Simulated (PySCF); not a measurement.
Spectroscopy problems

[PySCF: J: B3LYP/pcJ-1 (spin–dipole term left out of most H,H and C,H couplings); GFN2-xTB structure; shieldings: GIAO PBE0/pcSseg-1; one conformer; rapidly exchanging positions averaged; non-relativistic; gas phase]

Chemical shifts δ = σref − σ; ¹H, ¹³C vs TMS, all at this level. Multiplet labels drop J under 1 Hz and among equivalent protons, and merge close values. Unscaled 3J(H,H) run several per cent high. Shifts are as computed. Against solution values, carbons near 30 ppm lie about +3 ppm off and those near 130 ppm about +5 ppm. Of 1211 compounds with measured shifts, 218 miss one by over three times the rms of a fit or turn the order of signals round; such compounds aren't used in these exercises. Across acyclic CH2–CH2 and CH–CH2 bonds, 3J(H,H) assumes equally populated rotamers.

Q: C₅H₈. ¹H NMR (400 MHz, computed): δ 2.14 (td, J = 7.6, 3.7 Hz, 2H), 1.66 (sext, J = 7.7 Hz, 2H), 1.34 (t, J = 3.7 Hz, 1H), 1.00 (t, J = 7.8 Hz, 3H). ¹³C{¹H} NMR (computed): δ 89.2 (C), 74.2 (CH), 28.6 (CH2), 23.6 (CH2), 17.1 (CH3). What is it?

A: SMILES C#CCCC. The formula gives 2 degrees of unsaturation (no ring in the answer). 5 carbon signals for 5 carbons: no two carbons are equivalent. Carbon types of the structure: 1 × C, 1 × CH, 2 × CH2, 1 × CH3, which accounts for all hydrogens. δC 89.2: alkyne carbon; the triple bond shields along its axis, which puts it between sp3 and sp2 carbons. δC 74.2: terminal alkyne carbon; the triple bond shields along its axis, which puts it between sp3 and sp2 carbons. δC 23.6: propargylic sp3 CH2; a saturated carbon with 2 carbon neighbours and no heteroatom attached. δC 17.1: methyl carbon; a saturated carbon with 1 carbon neighbour and no heteroatom attached. The protons at 1.66 and 1.00 share a coupling of 7.8 Hz (vicinal). The protons at 2.14 and 1.66 share a coupling of 7.6 Hz (vicinal).

The data come from this structure; uniqueness wasn't tested.

Q: C₅H₈. ¹H NMR (400 MHz, computed): δ 4.81 (sept, J = 3.9 Hz, 2H), 1.79 (t, J = 3.9 Hz, 6H). ¹³C{¹H} NMR (computed): δ 219.1, 100.2, 76.1, 23.2. Give a structure.

A: 3-methyl-1,2-butadiene. The formula gives 2 degrees of unsaturation (no ring in the answer). 4 carbon signals for 5 carbons: some carbons are equivalent by symmetry or fast rotation. Carbon types of the structure: 2 × C, 1 × CH2, 2 × CH3, which accounts for all hydrogens. δC 219.1: central carbon of an allene; the central sp carbon of an allene is among the most deshielded carbons of hydrocarbons. δC 100.2, 76.1: terminal carbon of a cumulated C=C=C unit. δH 4.81: hydrogen on a terminal carbon of a cumulated C=C=C unit; attached to an sp2 carbon and in the plane of the double bond. δH 1.79: hydrogen on an allylic methyl carbon; allylic position.

The shifts were computed for this structure.

Wall times with 13 atoms in the input: PBE0/pcSseg-1 NMR shielding (2 runs), 6.9 to 9.5 s each; B3LYP/pcJ-1 indirect spin-spin coupling (2 runs), 16 to 18 s each. They ran on one thread (processor not recorded). This isn't a like-for-like benchmark.
